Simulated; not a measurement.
Reaction (formal loss of a carbene): `NC(F)S` → `[CH]F` + `NS`

Calculated with an electronic-structure code (gas phase, PBE0-D4/def2-TZVP geometries, no zero-point term in ΔE). CCSD(T)/CBS is the MP2 limit (def2-TZVPP, def2-QZVPP) plus CCSD(T) − MP2 in def2-TZVPP, frozen cores. This one scheme is used for every species. Functionals use def2-TZVPP. B3LYP here is the variant with VWN-RPA as its local correlation; programs differ in this. Each species was taken in one conformer, which may not be the lowest.

`NC(F)S`:

Cartesian coordinates in Å:
```
N -0.789 -0.529 -0.819
C 0.062 -0.257 0.267
F -0.638 -0.337 1.450
S 0.796 1.411 0.146
H -1.334 0.267 -1.121
H -0.320 -0.969 -1.595
H 0.854 -1.006 0.312
H 1.369 1.421 1.361
```

`[CH]F`:

Z-matrix (Å, degrees):
```
C
F 1 1.301
H 1 1.126 2 102.3
```

`NS`:

```xyz
5

N    -0.109   -0.257    0.506
S    -0.018    0.610   -0.956
H    -0.182    0.369    1.295
H    -0.887   -0.901    0.499
H     1.197    0.179   -1.344
```

(1) Is it downhill or uphill in electronic energy at CCSD(T)/CBS, and by how much? (Estimate.)

(2) What do these levels give: B3LYP-D4, BHLYP-D4, ωB97X-V, B2PLYP, PBE-QIDH, revPBE, BLYP, BHLYP, CCSD(T)/def2-SVP, MP2/def2-TZVPP, HF/def2-QZVPP, SCS-MP2/def2-QZVPP? (Estimate.)

Largest T1 diagnostic among the species: 0.018.

Answers

(1) The calculation gave: Uphill: ΔE = +416.2 kJ/mol.

(2) The calculation gave: B3LYP-D4 415.6, BHLYP-D4 419.8, ωB97X-V 422.4, B2PLYP 415.5, PBE-QIDH 445.1, revPBE 403.3, BLYP 389.8, BHLYP 412.2, CCSD(T)/def2-SVP 425.1, MP2/def2-TZVPP 441.9, HF/def2-QZVPP 366.5, SCS-MP2/def2-QZVPP 421.7 kJ/mol.

The D4 term adds +10.7 kJ/mol with B3LYP and +5.5 kJ/mol with PBE0; it sums over pairs of atoms, weighted by their polarisabilities, and B3LYP, whose exchange is more repulsive, gets the larger term. From PBE to PBE0 (25 % exact exchange), in def2-TZVPP and without D4, ΔE moves by +7.6 kJ/mol. Leaving LDA and LC-ωPBE aside and taking each functional with its dispersion term where it has one, the values, not all of them listed here, spread over 42.6 kJ/mol, from BLYP-D4 to r2SCAN0-D4. LDA lies +65.9 kJ/mol from PBE without D4.

Wall times of runs on species here (3 to 8 atoms): CCSD(T)/def2-SVP single point (3 runs), 0.45 to 2.3 s each on 2 threads; PBE0-D4/def2-TZVPP single point (3 runs), 0.65 to 2.5 s each on 2 threads; LC-wPBE/def2-TZVPP single point (3 runs), 0.75 to 2.1 s each on 2 threads; wB97X-V/def2-TZVPP single point (3 runs), 1.5 to 6.5 s each on 2 threads; CCSD(T)/def2-QZVPP single point (2 runs), 5.5 to 8.5 s each on 2 threads, plus one NVIDIA H100 GPU for one of the runs; MP2/def2-QZVPP single point, 16 s on 2 threads. They ran on AMD EPYC 7R13 or Arm Neoverse V2 (where recorded). Some hosts and some GPUs were shared, so the times are rough. The program was a development build.
